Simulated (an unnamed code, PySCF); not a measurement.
NH3 (SMILES N) and NH3 (SMILES N) are pulled apart as rigid monomers along the line of their centres of mass, from the B3LYP-D3(BJ)/def2-TZVP minimum. Starting geometry (charge 0, multiplicity 1):
```xyz
8

N     -0.203    -0.036     0.251
H      0.020     0.132     1.231
H      0.613    -0.455    -0.181
H     -0.340     0.866    -0.191
N     -0.080     0.075     3.466
H     -0.903    -0.515     3.409
H      0.619    -0.427     4.001
H     -0.334     0.902     3.994
```

Interaction energies with rigid monomers; basis-set methods are counterpoise corrected unless marked otherwise.

Correlated levels freeze the cores. Rows in 6-31G* carry no dispersion term and start afresh at each structure (6-31G* with six Cartesian d functions).

Programs: unnamed code (Gaussian orbitals); PySCF for 6-31G* rows. Each number belongs to the level named beside it.

| H2···N5 (Å) | HF/aug-cc-pVDZ (kcal/mol) | PBE0/def2-TZVPPD (kcal/mol) | M06-2X/6-31G* (no counterpoise) (kcal/mol) | SCS-MP2/aug-cc-pVTZ (kcal/mol) | CCSD/aug-cc-pVDZ (kcal/mol) |
|---|---|---|---|---|---|
| 2.01 | 0.12 | -2.36 | -4.57 | -1.59 | -1.26 |
| 2.24 | -1.42 | -2.96 | -4.84 | … | -2.40 |
| 2.57 | -1.87 | -2.61 | … | -2.47 | -2.45 |
| 3.13 | -1.36 | -1.59 | -2.45 | -1.58 | -1.59 |
| 4.03 | -0.64 | -0.67 | -0.90 | -0.69 | -0.69 |

**Question.** Fill in the missing entries.

**Answer.** 
- 2.24, SCS-MP2/aug-cc-pVTZ (kcal/mol): -2.55
- 2.57, M06-2X/6-31G* (no counterpoise) (kcal/mol): -3.97

The unnamed code is an electronic-structure program.
